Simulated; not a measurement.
Surface energy of relaxed, unreconstructed slabs of hcp Re (J/m²), each level at its own lattice constant:

```json
[
 {"face": "(0001)", "atoms in the slab": "6", "LDA": "3.09", "PBE": "2.63", "r²SCAN": "2.76"},
 {"face": "(10-11)", "atoms in the slab": "12", "LDA": "3.81", "PBE": "3.33", "r²SCAN": "3.57"},
 {"face": "(11-20)", "atoms in the slab": "20", "LDA": "3.65", "PBE": "3.13", "r²SCAN": "?"}
]
```

Q: Estimate the withheld value from the ratio of r²SCAN and PBE on the other faces.

A: Ratios: (0001) 1.049, (10-11) 1.072; mean 1.061. For the (11-20) face: 3.13 × 1.061 = 3.32 J/m². The run gives 3.29 J/m².

The lowest value belongs to the (0001) face at every level.

Levels without +SOC have no spin–orbit coupling.

The program's density-functional and Hartree–Fock values are scalar-relativistic unless marked +SOC, with PAW data made under PBE.

The program is an electronic-structure code.
